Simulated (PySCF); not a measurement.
Compound: C₄H₂Cl₂.
Geometry (GFN2-xTB, Å), atoms numbered from 1 in this order:
```xyz
8
C4H2Cl2 angstrom
C      1.5437   -0.0815    0.0524
C      0.2378   -0.0113    0.0053
C     -1.0992   -0.5983    0.0581
Cl    -2.0489   -1.9635    0.2410
C     -1.0217    0.7145   -0.1405
Cl    -1.8046    2.1725   -0.3847
H      2.1545    0.7956   -0.0651
H      2.0473   -1.0185    0.2089
```

IAO charges (e) from the PBE0/pcSseg-1 density (PySCF), one withheld:

```
atom  bonded to   charge
  C1   C2 H7 H8  -0.4494
  C2   C1 C3 C5        ?
  C3  C2 Cl4 C5  -0.0473
 Cl4         C3  +0.0830
  C5  C3 Cl6 C2  -0.0473
 Cl6         C5  +0.0831
  H7         C1  +0.1626
  H8         C1  +0.1626
```

What is the charge on C2?

The charges add up to the total charge, 0. The others sum to -0.0527, which leaves +0.0527 e for C2 (fully substituted alkene carbon).

Add each hydrogen's charge to the atom that carries it.

C1 -0.1242. Atoms without hydrogen keep their charges.

Across which bond do the charges differ most?

H7–C1: +0.1626 on H7 against -0.4494 on C1, a difference of 0.6120 e (C1–H8 within 0.003 e of it). The lower charge is on the more electronegative element of the two (Pauling values: C 2.55, H 2.20).

Take the bonds between elements whose Pauling electronegativities differ by more than 0.25. In how many does the more electronegative atom carry the lower charge?

In 2 of 4; it doesn't in C3–Cl4 and C5–Cl6.

How much positive and how much negative charge does this set hold in all?

+0.5440 e on 5 atoms and -0.5440 e on 3.

The IAO scheme projects the occupied orbitals on a minimal set of polarised atomic orbitals and counts the electrons in each atom's part of it. Geometry: GFN2-xTB; no solvent, vibrations or thermal averaging.

The run behind these numbers computed NMR shieldings as well. The run took 9.9 s wall on one thread, Arm Neoverse V1, shared host.
